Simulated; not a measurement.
Job for the program: R-r2SCAN/def2-TZVPPD on CH5N (SMILES CN) with ghost functions, monomers drawn apart or pushed together. Files ending in .json are basis or fitting sets from the Basis Set Exchange.

Input:
```yaml
crystal:
  periodic: [false, false, false]
  atoms:
    - {symbol: C, position_ang: [-0.62918206, 0.32270579, 3.70532180]}
    - {symbol: N, position_ang: [0.72445590, -0.23260835, 3.72075195]}
    - {symbol: H, position_ang: [-1.29396686, -0.37067940, 3.18807543]}
    - {symbol: H, position_ang: [-0.62681894, 1.25422785, 3.13746687]}
    - {symbol: H, position_ang: [-1.05756947, 0.52930415, 4.69492882]}
    - {symbol: H, position_ang: [0.74934663, -1.10818774, 4.22919998]}
    - {symbol: H, position_ang: [1.36766254, 0.39813135, 4.18365013]}
basis:
  gaussian:
    orbitals: def2-TZVPPD.json
    ghost_atoms:
      - {symbol: C, position_ang: [-0.64296997, 0.26062258, 0.06777138]}
      - {symbol: C, position_ang: [0.54211024, -0.19981771, 0.44388338]}
      - {symbol: H, position_ang: [-0.91349106, 0.36676118, -0.97638270]}
      - {symbol: H, position_ang: [-1.39484833, 0.55139523, 0.79203356]}
      - {symbol: H, position_ang: [0.81222434, -0.30576896, 1.48926575]}
      - {symbol: H, position_ang: [1.28679951, -0.48807694, -0.28979604]}
hamiltonian:
  xc: {name: r2SCAN}
scf: {lower_state_search: off}
```

Program output:

```
WARN dft: RAYON_NUM_THREADS=1 ignored (pool sized by the plan → 1); use --threads N
Functional definition: r2SCAN
these checks for a lower state are left out or cut short: stability, starts, cluster_reference, orbital_swaps, neighbouring_geometries, increment
integrals: 0.19 GiB planned
1168 factors; their error is unknown
mean field: 1.67 GiB planned
mean field evaluation 1: about -2599.5000 eV, gradient 6.3e1 eV
mean field evaluation 2: about -2585.6417 eV, gradient 9.7e1 eV
mean field evaluation 4: about -2607.7881 eV, gradient 6.2e0 eV
mean field evaluation 8: about -2607.8700 eV, gradient 2.5e-2 eV
mean field evaluation 16: about -2607.8481 eV, gradient 1.3e-5 eV
mean field -2607.84807673 eV, -95.8366491570 hartree, gradient 3.7e-6 eV, S^2 0.000000; 0 other end points of the search recorded, 0 dependent functions left out
reference -2607.84809001 eV, -95.8366496450 hartree; 9, 9 occupied and 292, 292 virtual orbitals, 1168 factors
Total energy: -2607.84809001 eV, -95.8366496450 hartree
Checks for a lower state left out: stability, starts, cluster_reference, orbital_swaps, neighbouring_geometries, increment
```

Self-consistency was reached.

Cost: very roughly 3 core-seconds.
